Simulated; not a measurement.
Input for the program: R-CCSD(T)/aug-cc-pV(D+d)Z on CH3Cl (SMILES CCl) with ghost functions, monomers drawn apart or pushed together. Files ending in .json are basis or fitting sets from the Basis Set Exchange.

Input:
```yaml
crystal:
  periodic: [false, false, false]
  atoms:
    - {symbol: C, position_ang: [1.09427449, 0.39929098, 3.22323465]}
    - {symbol: Cl, position_ang: [0.11193302, -1.03106120, 2.76104897]}
    - {symbol: H, position_ang: [0.58132316, 0.91794363, 4.02745590]}
    - {symbol: H, position_ang: [2.06806382, 0.05017873, 3.55301128]}
    - {symbol: H, position_ang: [1.18798903, 1.03724688, 2.34995354]}
basis:
  gaussian:
    orbitals: aug-cc-pV_D+d_Z.json
    ghost_atoms:
      - {symbol: C, position_ang: [0.16091069, 0.53450818, 0.03766911]}
      - {symbol: O, position_ang: [-0.42834911, -0.07465605, -0.70153484]}
magnetization: {spin_polarized: false}
correlation: {method: ccsd_t, electrons: outside_noble_gas}
scf: {lower_state_search: off}
```

The head of its log:

```
WARN dft: RAYON_NUM_THREADS=1 ignored (pool sized by the plan → 1); use --threads N
Functional definition: HF
these checks for a lower state are left out or cut short: stability, starts, cluster_reference, orbital_swaps, neighbouring_geometries, increment
integrals: 0.22 GiB planned
1046 factors; integrals over basis functions are off by at most 8.9e-4 eV
mean field: 0.26 GiB planned
mean field evaluation 1: about -13581.1765 eV, gradient 1.5e1 eV
mean field evaluation 2: about -13581.1769 eV, gradient 1.5e1 eV
mean field evaluation 4: about -13581.8527 eV, gradient 1.7e0 eV
mean field evaluation 8: about -13581.8626 eV, gradient 3.7e-5 eV
mean field -13581.86262550 eV, -499.1242453700 hartree, gradient 1.3e-6 eV, S^2 0.000000; 0 other end points of the search recorded, 0 dependent functions left out
6 core orbitals not correlated
reference -13581.86262550 eV, -499.1242453700 hartree; 7, 7 occupied and 115, 115 virtual orbitals, 1046 factors
```

Task: Give the final energy of this run.

Result: -499.4725 hartree (reference determinant -499.1242, T1 diagnostic 0.008).
